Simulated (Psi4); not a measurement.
# C4H8O (2-butanone): wB97X/6-31G(d) (spherical functions)

What is the energy change on altering one bond length of C4H8O (2-butanone) at wB97X/6-31G* (spherical functions)? 

Program for the calculation: Psi4 1.11.

3 further runs of the same task are left out: 3 set aside as unsound or not needed.

## (1) The molecule

C4H8O has 13 atoms, charge 0, and is taken as a singlet. SMILES: `CCC(C)=O`. The shape is that of a PBE0-D4/def2-TZVP optimisation. This is one conformer, not always the lowest.

Bond lengths: C1–C2 1.527 Å, C2–C3 1.512 Å, C3–C4 1.505 Å, C3–O5 1.206 Å, C1–H6 1.091 Å, C1–H7 1.092 Å, C1–H8 1.093 Å, C2–H9 1.094 Å, C2–H10 1.092 Å, C4–H11 1.093 Å, C4–H12 1.095 Å, C4–H13 1.088 Å. Some angles: C1–C2–C3 110.3°, C2–C3–C4 116.7°, C2–C3–O5 121.3°, C4–C3–O5 121.9°, C1–C2–H9 109.9°, C1–C2–H10 110.0°, C3–C2–H9 110.1°, C3–C2–H10 107.8°, C2–C1–H6 110.6°, C2–C1–H7 110.5°.

## (2) Energy and gradient at wB97X/6-31G(d) (spherical functions)

Input file c4h8o.xyz:

```xyz
13
C4H8O
C     -1.145600     1.128600    -0.438000
C      0.104000     0.866600     0.400200
C      0.917600    -0.253800    -0.206600
C      0.580900    -1.652300     0.236700
O      1.778900    -0.032900    -1.021800
H     -1.729800     1.946300    -0.012200
H     -0.871200     1.401500    -1.458700
H     -1.791800     0.248500    -0.484700
H     -0.181700     0.612400     1.425300
H      0.731300     1.759600     0.423400
H     -0.499800    -1.816400     0.230900
H      0.914800    -1.787200     1.270500
H      1.077500    -2.382200    -0.399800
```

Input file c4h8o_ase.py:

```python
import numpy as np
from ase.calculators.psi4 import Psi4
from ase.io import read

mol = read('c4h8o.xyz')
calc = Psi4(atoms=mol, method='wb97x', basis='6-31G*', memory='1600MB', num_threads=1, charge=0, multiplicity=1, label='psi4-calc')
calc.psi4.set_options({'puream': True, 'e_convergence': 1e-09, 'd_convergence': 1e-08, 'scf_type': 'pk', 'dft_radial_points': 99, 'dft_spherical_points': 590})
mol.calc = calc

forces = mol.get_forces()
print(f'energy: {mol.get_potential_energy():.6f} eV')
print('forces / eV A^-1')
print(np.round(forces, 5))
```

The run is started by

```sh
python c4h8o_ase.py
```

psi4-calc.dat:

```text
gradient() will perform analytic gradient computation.

   => Loading Basis Set <=

    Name: 6-31G*
    Role: ORBITAL
    Keyword: BASIS

         ---------------------------------------------------------
                                   SCF
                              RKS Reference
                        1 Threads,   1525 MiB Core
         ---------------------------------------------------------

  ==> Geometry <==

    Molecular point group: c1
    Full point group: C1

    Geometry (in Angstrom), charge = 0, multiplicity = 1:

       Center              X                  Y                   Z               Mass
    ------------   -----------------  -----------------  -----------------  -----------------
         C           -1.583681432134     1.121309568574    -0.223816646259    12.000000000000
         C           -0.334081432134     0.859309568574     0.614383353741    12.000000000000
         C            0.479518567866    -0.261090431426     0.007583353741    12.000000000000
         C            0.142818567866    -1.659590431426     0.450883353741    12.000000000000
         O            1.340818567866    -0.040190431426    -0.807616646259    15.994914619570
         H           -2.167881432134     1.939009568574     0.201983353741     1.007825032230
         H           -1.309281432134     1.394209568574    -1.244516646259     1.007825032230
         H           -2.229881432134     0.241209568574    -0.270516646259     1.007825032230
         H           -0.619781432134     0.605109568574     1.639483353741     1.007825032230
         H            0.293218567866     1.752309568574     0.637583353741     1.007825032230
         H           -0.937881432134    -1.823690431426     0.445083353741     1.007825032230
         H            0.476718567866    -1.794490431426     1.484683353741     1.007825032230
         H            0.639418567866    -2.389490431426    -0.185616646259     1.007825032230

  Running in c1 symmetry.

  Rotational constants: A =      0.25544  B =      0.12823  C =      0.10196 [cm^-1]
  Rotational constants: A =   7658.04328  B =   3844.29808  C =   3056.81234 [MHz]
  Nuclear repulsion =  176.998044709955337

  Charge       = 0
  Multiplicity = 1
  Electrons    = 40
  Nalpha       = 20
  Nbeta        = 20

  ==> Algorithm <==

  SCF Algorithm Type is PK.
  DIIS enabled.
  MOM disabled.
  Fractional occupation disabled.
  Guess Type is SAD.
  Energy threshold   = 1.00e-09
  Density threshold  = 1.00e-08
  Integral threshold = 1.00e-12

  ==> Primary Basis <==

  Basis Set: 6-31G*
    Blend: 6-31G*
    Number of shells: 46
    Number of basis functions: 86
    Number of Cartesian functions: 91
    Spherical Harmonics?: true
    Max angular momentum: 2

  ==> DFT Potential <==

   => LibXC <=

    Version 7.1.2

   => Composite Functional: WB97X <=

    wB97X Hyb-GGA Exchange-Correlation Functional

    Deriv               =              1
    GGA                 =           TRUE
    Meta                =          FALSE

    Exchange Hybrid     =           TRUE
    MP2 Hybrid          =          FALSE

   => Exchange-Correlation Functionals <=

    1.0000   wB97X range-separated functional

   => Exact (HF) Exchange <=

    0.8423            HF,LR [omega = 0.3000]
    0.1577               HF

   => LibXC Density Thresholds  <==

    XC_HYB_GGA_XC_WB97X:  1.00E-14

   => Molecular Quadrature <=

    Radial Scheme          =       TREUTLER
    Pruning Scheme         =           NONE
    Nuclear Scheme         =       TREUTLER

    Blocking Scheme        =         OCTREE
    BS radius alpha        =              1
    Pruning alpha          =              1
    Radial Points          =             99
    Spherical Points       =            590
    Total Points           =         707257
    Total Blocks           =           4965
    Max Points             =            256
    Max Functions          =             85
    Weights Tolerance      =       1.00E-15

  ==> Integral Setup <==

  Using in-core PK algorithm.
   Calculation information:
      Number of atoms:                  13
      Number of AO shells:              46
      Number of primitives:            107
      Number of atomic orbitals:        91
      Number of basis functions:        86

      Integral cutoff                 1.00e-12
      Number of threads:                 1

  Performing in-core PK
  Using 20998233 doubles for integral storage.
  We computed 554558 shell quartets total.
  Whereas there are 584821 unique shell quartets.

  Computing range-separated integrals for PK
  We computed 554558 wK shell quartets total.
  Whereas there are 584821 wK unique shell quartets.

  ==> DiskJK: Disk-Based J/K Matrices <==

    J tasked:                  Yes
    K tasked:                  Yes
    wK tasked:                 Yes
    Omega:               3.000E-01
    Memory [MiB]:              417
    Schwarz Cutoff:          1E-12

  Cached 33.3% of DFT collocation blocks in 0.487 [GiB].

  Minimum eigenvalue in the overlap matrix is 5.0108193152E-03.
  Reciprocal condition number of the overlap matrix is 9.4792449351E-04.
    Using symmetric orthogonalization.

  ==> Pre-Iterations <==

  SCF Guess: Superposition of Atomic Densities via on-the-fly atomic UHF (no occupation information).

   -------------------------
    Irrep   Nso     Nmo
   -------------------------
     A         86      86
   -------------------------
    Total      86      86
   -------------------------

  ==> Iterations <==

                        Total Energy        Delta E     RMS |[F,P]|

   @RKS iter SAD:  -231.49268758032682   -2.31493e+02   0.00000e+00
   @RKS iter   1:  -232.19999789934164   -7.07310e-01   7.53943e-03 ADIIS/DIIS
   @RKS iter   2:  -232.25527416325903   -5.52763e-02   7.27013e-03 ADIIS/DIIS
   @RKS iter   3:  -232.39541928542545   -1.40145e-01   1.43831e-03 ADIIS/DIIS
   @RKS iter   4:  -232.40174048305377   -6.32120e-03   3.11086e-04 ADIIS/DIIS
   @RKS iter   5:  -232.40215025994391   -4.09777e-04   5.96217e-05 DIIS
   @RKS iter   6:  -232.40216969773476   -1.94378e-05   2.03956e-05 DIIS
   @RKS iter   7:  -232.40217205065133   -2.35292e-06   5.19005e-06 DIIS
   @RKS iter   8:  -232.40217223281869   -1.82167e-07   1.43762e-06 DIIS
   @RKS iter   9:  -232.40217224435557   -1.15369e-08   4.52003e-07 DIIS
   @RKS iter  10:  -232.40217224545788   -1.10231e-09   1.06435e-07 DIIS
   @RKS iter  11:  -232.40217224552853   -7.06564e-11   2.39831e-08 DIIS
   @RKS iter  12:  -232.40217224553768   -9.15179e-12   1.01036e-08 DIIS
   @RKS iter  13:  -232.40217224553987   -2.18847e-12   5.30787e-09 DIIS
  Energy and wave function converged.

  ==> Post-Iterations <==

   Electrons on quadrature grid:
      Ntotal   =   39.9999990457 ; deviation = -9.543e-07

    Orbital Energies [Eh]
    ---------------------

    Doubly Occupied:

       1A    -19.197010     2A    -10.351743     3A    -10.266975
       4A    -10.263791     5A    -10.262150     6A     -1.164607
       7A     -0.922912     8A     -0.864200     9A     -0.769659
      10A     -0.644154    11A     -0.584848    12A     -0.576400
      13A     -0.556706    14A     -0.522470    15A     -0.511872
      16A     -0.491176    17A     -0.473709    18A     -0.454177
      19A     -0.442047    20A     -0.340476

    Virtual:

      21A      0.087976    22A      0.176148    23A      0.223217
      24A      0.234200    25A      0.249588    26A      0.255640
      27A      0.268031    28A      0.278232    29A      0.296921
      30A      0.312753    31A      0.337441    32A      0.404721
      33A      0.435068    34A      0.609993    35A      0.633273
      36A      0.637611    37A      0.660298    38A      0.692703
      39A      0.723220    40A      0.759012    41A      0.773611
      42A      0.819470    43A      0.843243    44A      0.860444
      45A      0.916285    46A      0.951930    47A      0.983299
      48A      0.999301    49A      1.001975    50A      1.024256
      51A      1.043499    52A      1.057709    53A      1.079089
      54A      1.109571    55A      1.146385    56A      1.158787
      57A      1.215007    58A      1.333520    59A      1.378544
      60A      1.499783    61A      1.536823    62A      1.667712
      63A      1.761214    64A      1.798227    65A      1.873630
      66A      1.901663    67A      1.916775    68A      1.974460
      69A      2.008946    70A      2.034606    71A      2.082701
      72A      2.106157    73A      2.191810    74A      2.243958
      75A      2.274884    76A      2.359261    77A      2.394924
      78A      2.422871    79A      2.480430    80A      2.517058
      81A      2.608581    82A      2.732623    83A      2.779091
      84A      2.842619    85A      3.109258    86A      3.118176

    Final Occupation by Irrep:
              A
    DOCC [    20 ]
    NA   [    20 ]
    NB   [    20 ]

  @RKS Final Energy:  -232.40217224553987

   => Energetics <=

    Nuclear Repulsion Energy =            176.9980447099553373
    One-Electron Energy =                -664.2946353122897563
    Two-Electron Energy =                 277.8559138745325754
    DFT Exchange-Correlation Energy =     -22.9614955177380615
    Empirical Dispersion Energy =           0.0000000000000000
    VV10 Nonlocal Energy =                  0.0000000000000000
    Total Energy =                       -232.4021722455398731

Computation Completed

Properties will be evaluated at   0.000000,   0.000000,   0.000000 [a0]

Properties computed using the SCF density matrix

 Multipole Moments:

 ------------------------------------------------------------------------------------
     Multipole            Electronic (a.u.)      Nuclear  (a.u.)        Total (a.u.)
 ------------------------------------------------------------------------------------

 L = 1.  Multiply by 2.5417464519 to convert [e a0] to [Debye]
 Dipole X            :          4.6576848           -5.4827707           -0.8250858
 Dipole Y            :         -0.0780889           -0.0712753           -0.1493642
 Dipole Z            :         -1.8234972            2.5349432            0.7114460
 Magnitude           :                                                    1.0996507

 ------------------------------------------------------------------------------------

	total time  =         22 seconds =       0.37 minutes

         ------------------------------------------------------------
                                   SCF GRAD
         ------------------------------------------------------------

  ==> Geometry <==

    Molecular point group: c1
    Full point group: C1

    Geometry (in Angstrom), charge = 0, multiplicity = 1:

       Center              X                  Y                   Z               Mass
    ------------   -----------------  -----------------  -----------------  -----------------
         C           -1.583681432134     1.121309568574    -0.223816646259    12.000000000000
         C           -0.334081432134     0.859309568574     0.614383353741    12.000000000000
         C            0.479518567866    -0.261090431426     0.007583353741    12.000000000000
         C            0.142818567866    -1.659590431426     0.450883353741    12.000000000000
         O            1.340818567866    -0.040190431426    -0.807616646259    15.994914619570
         H           -2.167881432134     1.939009568574     0.201983353741     1.007825032230
         H           -1.309281432134     1.394209568574    -1.244516646259     1.007825032230
         H           -2.229881432134     0.241209568574    -0.270516646259     1.007825032230
         H           -0.619781432134     0.605109568574     1.639483353741     1.007825032230
         H            0.293218567866     1.752309568574     0.637583353741     1.007825032230
         H           -0.937881432134    -1.823690431426     0.445083353741     1.007825032230
         H            0.476718567866    -1.794490431426     1.484683353741     1.007825032230
         H            0.639418567866    -2.389490431426    -0.185616646259     1.007825032230

  Nuclear repulsion =  176.998044709955337

  ==> Basis Set <==

  Basis Set: 6-31G*
    Blend: 6-31G*
    Number of shells: 46
    Number of basis functions: 86
    Number of Cartesian functions: 91
    Spherical Harmonics?: true
    Max angular momentum: 2

  ==> DirectJKGrad: Integral-Direct SCF Gradients <==

    Gradient:                    1
    J tasked:                  Yes
    K tasked:                  Yes
    wK tasked:                 Yes
    Omega:               3.000E-01
    Integrals threads:           1
    Schwarz Cutoff:          1E-12

  ==> DFT Potential <==

   => LibXC <=

    Version 7.1.2

   => Composite Functional: WB97X <=

    wB97X Hyb-GGA Exchange-Correlation Functional

    Deriv               =              1
    GGA                 =           TRUE
    Meta                =          FALSE

    Exchange Hybrid     =           TRUE
    MP2 Hybrid          =          FALSE

   => Exchange-Correlation Functionals <=

    1.0000   wB97X range-separated functional

   => Exact (HF) Exchange <=

    0.8423            HF,LR [omega = 0.3000]
    0.1577               HF

   => LibXC Density Thresholds  <==

    XC_HYB_GGA_XC_WB97X:  1.00E-14

   => Molecular Quadrature <=

    Radial Scheme          =       TREUTLER
    Pruning Scheme         =           NONE
    Nuclear Scheme         =       TREUTLER

    Blocking Scheme        =         OCTREE
    BS radius alpha        =              1
    Pruning alpha          =              1
    Radial Points          =             99
    Spherical Points       =            590
    Total Points           =         707257
    Total Blocks           =           4965
    Max Points             =            256
    Max Functions          =             85
    Weights Tolerance      =       1.00E-15

  -Total Gradient:
     Atom            X                  Y                   Z
    ------   -----------------  -----------------  -----------------
       1        0.001259633687    -0.000853580187     0.000558530343
       2        0.000085443311    -0.001210867281    -0.001956615036
       3        0.004086237533     0.001023111516    -0.004035683940
       4        0.001204682042     0.002264569159    -0.002332411977
       5       -0.008612957683    -0.002497254479     0.008440945647
       6        0.001172884293    -0.001490967728    -0.000603419708
       7       -0.000611230083    -0.000460514247     0.001926978264
       8        0.001321323540     0.001900252152     0.000119099375
       9        0.000586123304     0.000036783296    -0.002060741333
      10       -0.000942597848    -0.001601551261    -0.000166405901
      11        0.002078948986     0.000792347289     0.000315340115
      12       -0.000674535691     0.000801482406    -0.001564155030
      13       -0.000920385447     0.001321234910     0.001340185501

	total time  =          7 seconds =       0.12 minutes
```

On the terminal:

```text
energy: -6323.985222 eV
forces / eV A^-1
[[-0.06477  0.04389 -0.02872]
 [-0.00439  0.06227  0.10061]
 [-0.21012 -0.05261  0.20752]
 [-0.06195 -0.11645  0.11994]
 [ 0.4429   0.12841 -0.43405]
 [-0.06031  0.07667  0.03103]
 [ 0.03143  0.02368 -0.09909]
 [-0.06795 -0.09771 -0.00612]
 [-0.03014 -0.00189  0.10597]
 [ 0.04847  0.08236  0.00856]
 [-0.1069  -0.04074 -0.01622]
 [ 0.03469 -0.04121  0.08043]
 [ 0.04733 -0.06794 -0.06892]]
```

Wall time 31 s (1 thread of Intel Xeon 6975P-C (Granite Rapids), shared host); peak memory 0.93 GiB.

[end of part 1 of 2]
